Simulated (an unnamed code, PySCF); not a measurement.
Gas-phase reaction in SMILES: C#N (CHN) [formonitrile] -> C#N (CHN) as doublet, charge +1 + e-

Wanted: adiabatic ionisation energy (0 K, with zero-point energies), in eV. Set-up: dispersion terms only where a functional's name holds one; UHF or UKS for open shells; non-relativistic; no spin-orbit coupling; 6-31G* and kin with 6d, 5d where marked. First-principles rows: single points at B3LYP-D3(BJ) geometries (unnamed code), with unscaled harmonic terms from B3LYP/6-31G* at its own minima.

```json
[
 {"species": "C#N (CHN)", "coefficient": "-1", "E at PBE/6-31G* (unnamed code), Eh": "-93.30637", "E at M06-2X/def2-TZVPD (PySCF), Eh": "-93.42457", "zero-point energy, kcal/mol": "10.33"},
 {"species": "C#N (CHN) as doublet, charge +1", "coefficient": "+1", "E at PBE/6-31G* (unnamed code), Eh": "-92.81686", "E at M06-2X/def2-TZVPD (PySCF), Eh": "-92.92689", "zero-point energy, kcal/mol": "9.17"}
]
```

Measured values: CCCBDB table in ASE; they hold spin-orbit and core effects.  Value to compare with, the measured value: 13.60 eV. 1 Eh = 27.2114 eV and 1 eV = 23.0605 kcal/mol.

Problem. Compute it at each level from the table, and compare with the measured value.

Solution. 
- PBE/6-31G*: the sum of coefficient times E is 0.48951 Eh, or 13.320 eV; the thermal terms add -0.050. Result: 13.27 eV. Its error against the measured value is -0.33 eV.
- M06-2X/def2-TZVPD: the sum of coefficient times E is 0.49768 Eh, or 13.543 eV; the thermal terms add -0.050. Result: 13.49 eV. Its error against the measured value is -0.11 eV.
